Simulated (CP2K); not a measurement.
# NH2 (SMILES [NH2]) at GFN1-xTB

Aim: the vertical doublet–quartet gap of NH2 at GFN1-xTB, from 2 runs. 

The results are computed with CP2K 2026.2.

1 further run of the same task is left out (set aside as unsound or not needed). Runs told in other sessions of the task aren't counted.

## (1) The system as given

NH2: 3 atoms, total charge 0, spin state doublet. SMILES: `[NH2]`. Geometry: relaxed at PBE0-D4/def2-TZVP.

Bond lengths: N1–H2 1.027 Å, N1–H3 1.027 Å. Angles: H2–N1–H3 103.1°.

## (2) A single-point energy at GFN1-xTB

mol.inp reads:

```
&global
   project_name mol
   run_type ENERGY
   print_level MEDIUM
&end

&force_eval
   method QS
   &dft
      charge 0
      multiplicity 2
      lsd T
      &qs
         method XTB
         eps_default 1.0E-10
         &xtb
            gfn_type 1
            check_atomic_charges F
         &end
      &end
      &poisson
         periodic NONE
         poisson_solver ANALYTIC
      &end
      &scf
         scf_guess ATOMIC
         eps_scf 1.0E-07
         max_scf 50
         &ot ON
            minimizer DIIS
            preconditioner FULL_ALL
         &end
         &outer_scf
            eps_scf 1.0E-07
            max_scf 8
         &end
      &end
      &print
         &moments
            periodic F
            reference COM
            max_moment 1
         &end
         &mo_cubes
            nlumo 1
            nhomo -1
            write_cube F
         &end
         &hirshfeld OFF
         &end
      &end
   &end
   &subsys
      &cell
         abc [angstrom] 16.8 17.4 16.5
         periodic NONE
      &end
      &coord
         N      8.802465     8.399980     8.495890
         H      8.596125     9.405910     8.489140
         H      7.997535     7.994090     8.004110
      &end
   &end
&end
```

Launch:

```console
$ OMP_NUM_THREADS=1 cp2k.psmp mol.inp > mol.out
```

What it wrote, shortened:

```text
CP2K| version string:                                       CP2K version 2026.2
[...]
 GLOBAL| Method name                                                        CP2K
[...]
 GLOBAL| Run type                                                         ENERGY
[...]
                             - Atoms:                                          3
[...]
                             - Spherical basis functions:                      8
[...]
 Number of electrons:                                                          4
[...]
     1 OT DIIS     0.15E+00    0.0     0.03524799        -4.1708149900 -4.17E+00
[...]
     9 OT DIIS     0.15E+00    0.0     0.00000002        -4.1819806018 -2.25E-12
  *** SCF run converged in     9 steps ***
[...]
 TB_DIPOLE| Moment [Debye]         -0.97137341       0.57636343      -0.47886242
 TB_DIPOLE| Derivative [a.u.]       0.00000000       0.00000000       0.00000000
[...]
 ENERGY| Total FORCE_EVAL ( QS ) energy [hartree]             -4.181980601761611
[...]
```

Wall time 1.2 s (1 thread of Intel Xeon at 2.60GHz (Ice Lake), shared host); peak memory 0.2 GiB.

## (3) The quartet

run.inp reads:

```
&FORCE_EVAL
  METHOD QS
  &DFT
    MULTIPLICITY 4
    LSD T
    &QS
      METHOD XTB
      EPS_DEFAULT 1.0E-10
      &XTB
        GFN_TYPE 1
        CHECK_ATOMIC_CHARGES F
      &END XTB
    &END QS
    &POISSON
      PERIODIC NONE
      POISSON_SOLVER ANALYTIC
    &END POISSON
    &SCF
      SCF_GUESS ATOMIC
      EPS_SCF 1.0E-07
      MAX_SCF 50
      &OT
        MINIMIZER DIIS
        PRECONDITIONER FULL_ALL
      &END OT
      &OUTER_SCF
        EPS_SCF 1.0E-07
        MAX_SCF 8
      &END OUTER_SCF
    &END SCF
    &PRINT
      &MOMENTS
        PERIODIC F
        REFERENCE COM
        MAX_MOMENT 1
      &END MOMENTS
      &MO_CUBES
        NLUMO 1
        NHOMO -1
        WRITE_CUBE F
      &END MO_CUBES
      &HIRSHFELD OFF
      &END HIRSHFELD
    &END PRINT
  &END DFT
  &SUBSYS
    &CELL
      ABC 16.8 17.4 16.5
      PERIODIC NONE
    &END CELL
    &COORD
      N      8.802465     8.399980     8.495890
      H      8.596125     9.405910     8.489140
      H      7.997535     7.994090     8.004110
    &END COORD
  &END SUBSYS
&END FORCE_EVAL
&GLOBAL
  PROJECT_NAME run
  RUN_TYPE ENERGY
  PRINT_LEVEL MEDIUM
&END GLOBAL
```

Launch:

```console
$ OMP_NUM_THREADS=1 cp2k.psmp run.inp > run.out
```

What it wrote, shortened:

```text
CP2K| version string:                                       CP2K version 2026.2
[...]
 GLOBAL| Method name                                                        CP2K
[...]
 GLOBAL| Run type                                                         ENERGY
[...]
                             - Atoms:                                          3
[...]
                             - Spherical basis functions:                      8
[...]
 Number of electrons:                                                          5
[...]
     1 OT DIIS     0.15E+00    0.0     0.01117129        -3.8073616381 -3.81E+00
[...]
     7 OT SD       0.15E+00    0.0     3.0235E-09        -3.8085226606 -2.83E-12
  *** SCF run converged in     7 steps ***
[...]
 TB_DIPOLE| Moment [Debye]          0.35843303      -0.21267860       0.17669809
 TB_DIPOLE| Derivative [a.u.]       0.00000000       0.00000000       0.00000000
[...]
 ENERGY| Total FORCE_EVAL ( QS ) energy [hartree]             -3.808522660613657
[...]
```

Wall time 1.1 s (1 thread of Intel Xeon at 2.60GHz (Ice Lake), shared host); peak memory 0.2 GiB.

## (4) Outcome

At GFN1-xTB:

| quantity | value |
| --- | --- |
| doublet: total energy | -4.18198 Eh |
| doublet: dipole moment (from atomic charges alone) | 1.23 D |
| doublet: HOMO energy (highest over α and β) | -11.23 eV |
| doublet: dispersion energy | -0.46 kJ/mol |
| quartet: total energy | -3.80852 Eh |
| quartet: dipole moment (from atomic charges alone) | 0.45 D |
| quartet: HOMO energy (highest over α and β) | -3.34 eV |
| quartet: dispersion energy | -0.46 kJ/mol |
| vertical energy of the quartet above the doublet | 10.162 eV |

In words: The method runs without spin polarisation, so open shells lack the exchange term that lowers high spin: such gaps come out too high and can have the wrong sign. At this shape the quartet lies 10.16 eV (234 kcal/mol) above the doublet. The dipole (doublet) comes from point charges on the atoms alone, without atomic dipoles, so it is partial. The dipole (quartet) comes from point charges on the atoms alone, without atomic dipoles, so it is partial.
